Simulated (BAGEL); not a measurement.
# C3H6F2 (SMILES CC(C)(F)F): HF/3-21G (density fitting with cc-pvqz-jkfit)

What is the vertical singlet–triplet gap of C3H6F2 at HF/3-21G (density fitting with cc-pvqz-jkfit)? 

The results are computed with BAGEL 1.2.2.

2 further runs of the same task are left out: 1 that didn't finish, 1 set aside as unsound or not needed.

### 1 Starting point

C3H6F2: 11 atoms, total charge 0, spin state singlet. As SMILES, `CC(C)(F)F`. Geometry: relaxed at PBE0-D4/def2-TZVP.

Bond lengths: C1–C2 1.504 Å, C2–C3 1.504 Å, C2–F4 1.370 Å, C2–F5 1.370 Å, C1–H6 1.090 Å, C1–H7 1.090 Å, C1–H8 1.090 Å, C3–H9 1.090 Å, C3–H10 1.090 Å, C3–H11 1.090 Å. Some angles: C1–C2–C3 116.0°, C1–C2–F4 108.7°, C1–C2–F5 108.7°, C3–C2–F4 108.7°, C3–C2–F5 108.7°, F4–C2–F5 105.6°, C2–C1–H6 109.2°, C2–C1–H7 110.1°, C2–C1–H8 110.0°, C2–C3–H9 110.0°.

### 2 A single-point energy at HF/3-21G (density fitting with cc-pvqz-jkfit)

Contents of job.json:

```json
{ "bagel" : [

{
  "title" : "molecule",
  "basis" : "3-21g",
  "df_basis" : "cc-pvqz-jkfit",
  "angstrom" : "true",
  "geometry" : [
    { "atom" : "C", "xyz" : [      -1.159930,       0.446550,       0.389450 ] },
    { "atom" : "C", "xyz" : [       0.146280,       0.373380,      -0.353350 ] },
    { "atom" : "C", "xyz" : [       1.016000,      -0.813950,      -0.041740 ] },
    { "atom" : "F", "xyz" : [      -0.112510,       0.387010,      -1.698960 ] },
    { "atom" : "F", "xyz" : [       0.858430,       1.517050,      -0.102980 ] },
    { "atom" : "H", "xyz" : [      -1.698040,       1.343430,       0.081860 ] },
    { "atom" : "H", "xyz" : [      -0.977310,       0.488910,       1.463490 ] },
    { "atom" : "H", "xyz" : [      -1.767350,      -0.430500,       0.164670 ] },
    { "atom" : "H", "xyz" : [       1.279310,      -0.816970,       1.016250 ] },
    { "atom" : "H", "xyz" : [       1.927250,      -0.757640,      -0.637590 ] },
    { "atom" : "H", "xyz" : [       0.487880,      -1.737260,      -0.281100 ] }
  ]
},

{ "title" : "hf" },

{ "title" : "print", "file" : "orbitals.molden", "orbitals" : "true" }

]}
```

Started as:

```bash
$ BAGEL_NUM_THREADS=1 BAGEL job.json > job.out
```

The log of the run:

```text
* using 1 threads per process

  ===============================================================
  ===============================================================

  *** Geometry ***

  { "atom" : "C", "xyz" : [     -2.191950,      0.843857,      0.735954 ] },
  { "atom" : "C", "xyz" : [      0.276429,      0.705586,     -0.667735 ] },
  { "atom" : "C", "xyz" : [      1.919962,     -1.538143,     -0.078877 ] },
  { "atom" : "F", "xyz" : [     -0.212613,      0.731343,     -3.210569 ] },
  { "atom" : "F", "xyz" : [      1.622198,      2.866809,     -0.194604 ] },
  { "atom" : "H", "xyz" : [     -3.208831,      2.538715,      0.154693 ] },
  { "atom" : "H", "xyz" : [     -1.846848,      0.923906,      2.765595 ] },
  { "atom" : "H", "xyz" : [     -3.339807,     -0.813527,      0.311181 ] },
  { "atom" : "H", "xyz" : [      2.417546,     -1.543850,      1.920434 ] },
  { "atom" : "H", "xyz" : [      3.641975,     -1.431732,     -1.204870 ] },
  { "atom" : "H", "xyz" : [      0.921960,     -3.282946,     -0.531202 ] },

  Number of auxiliary basis functions:      836

  Since a DF basis is specified, we compute 2- and 3-index integrals:
    o Being stored without compression. Storage requirement is 0.022 GB

  Number of basis functions:       57
  Number of electrons      :       42

    * METHOD: MOLECULE                             0.79

  *** RHF ***

  === Nuclear Repulsion ===
   199.4564668747

      * DIIS with orbital gradients will be used.

  === RHF iteration (3-21g) ===
      0       -314.11258654          0.02504994           0.12
      1       -314.23943789          0.01299039           0.11
      2       -314.27356696          0.00171141           0.11
      3       -314.27474318          0.00044310           0.11
      4       -314.27481923          0.00010343           0.11
      5       -314.27482535          0.00001863           0.11
      6       -314.27482556          0.00000526           0.11
      7       -314.27482558          0.00000153           0.11
      8       -314.27482558          0.00000032           0.11
      9       -314.27482558          0.00000012           0.11
     10       -314.27482558          0.00000003           0.11
     11       -314.27482558          0.00000001           0.11
    * SCF iteration converged.

    * Permanent dipole moment:
           (    0.286409,     0.731132,    -0.691913) a.u.

    * METHOD: HF                                   1.58

    * METHOD: PRINT                                0.01

  ===============================================================
```

Run time: 2.6 s. Hardware: 1 thread of Arm Neoverse V2, shared host; peak memory 0.12 GiB.

### 3 The triplet

job.json: that of step 2 with these lines changed.

```diff
@@ -6,3 +6,3 @@
   "df_basis" : "cc-pvqz-jkfit",
-  "angstrom" : "true",
+  "angstrom" : true,
   "geometry" : [
@@ -22,5 +22,5 @@
 
-{ "title" : "hf" },
+{ "title" : "uhf", "nopen" : 2 },
 
-{ "title" : "print", "file" : "orbitals.molden", "orbitals" : "true" }
+{ "title" : "print", "file" : "orbitals.molden", "orbitals" : true }
```

Started as:

```bash
$ BAGEL_NUM_THREADS=1 BAGEL job.json > job.out
```

The log of the run:

```text
* using 1 threads per process

  ===============================================================
  ===============================================================

  *** Geometry ***

  { "atom" : "C", "xyz" : [     -2.191950,      0.843857,      0.735954 ] },
  { "atom" : "C", "xyz" : [      0.276429,      0.705586,     -0.667735 ] },
  { "atom" : "C", "xyz" : [      1.919962,     -1.538143,     -0.078877 ] },
  { "atom" : "F", "xyz" : [     -0.212613,      0.731343,     -3.210569 ] },
  { "atom" : "F", "xyz" : [      1.622198,      2.866809,     -0.194604 ] },
  { "atom" : "H", "xyz" : [     -3.208831,      2.538715,      0.154693 ] },
  { "atom" : "H", "xyz" : [     -1.846848,      0.923906,      2.765595 ] },
  { "atom" : "H", "xyz" : [     -3.339807,     -0.813527,      0.311181 ] },
  { "atom" : "H", "xyz" : [      2.417546,     -1.543850,      1.920434 ] },
  { "atom" : "H", "xyz" : [      3.641975,     -1.431732,     -1.204870 ] },
  { "atom" : "H", "xyz" : [      0.921960,     -3.282946,     -0.531202 ] },

  Number of auxiliary basis functions:      836

  Since a DF basis is specified, we compute 2- and 3-index integrals:
    o Being stored without compression. Storage requirement is 0.022 GB

  Number of basis functions:       57
  Number of electrons      :       42

    * METHOD: MOLECULE                             0.80

  *** Open-shell HF ***

  === Nuclear Repulsion ===
   199.4564668747

      * DIIS with orbital gradients will be used.

  === UHF iteration (3-21g) ===
      0       -313.60684713          0.05053132           0.24
      1       -313.73426083          0.03320663           0.23
      2       -313.77032665          0.02119845           0.25
      3       -313.79449865          0.00136455           0.24
      4       -313.79553592          0.00069473           0.23
      5       -313.79612855          0.00040782           0.23
      6       -313.79682152          0.00027765           0.23
      7       -313.79733584          0.00025347           0.23
      8       -313.79751701          0.00022035           0.23
      9       -313.79806125          0.00021953           0.23
[... 79 lines of this table left out ...]
     89       -313.79950359          0.00000002           0.24
     90       -313.79950359          0.00000001           0.24
     91       -313.79950359          0.00000001           0.24
     92       -313.79950359          0.00000001           0.24
    * SCF iteration converged.

    * S^2 (UHF) is 2.0097

    * Permanent dipole moment:
           (   -0.005862,    -0.016663,     0.015481) a.u.

    * METHOD: UHF                                 22.12

    * METHOD: PRINT                                0.01

  ===============================================================
```

It took 23 s on 1 thread of Arm Neoverse V2, shared host; peak memory 0.12 GiB.

### 4 Summary of results

Level: HF/3-21G (density fitting with cc-pvqz-jkfit).

```
                                        quantity          value
                           singlet: total energy  -314.27483 Eh
                          singlet: dipole moment         2.66 D
                            singlet: HOMO energy      -13.31 eV
                            singlet: LUMO energy        7.10 eV
                          singlet: HOMO–LUMO gap       20.41 eV
                           triplet: total energy  -313.79950 Eh
                          triplet: dipole moment         0.06 D
                                   triplet: ⟨S²⟩          2.010
vertical energy of the triplet above the singlet      12.934 eV
```

At this shape the triplet lies 12.93 eV (298 kcal/mol) above the singlet.
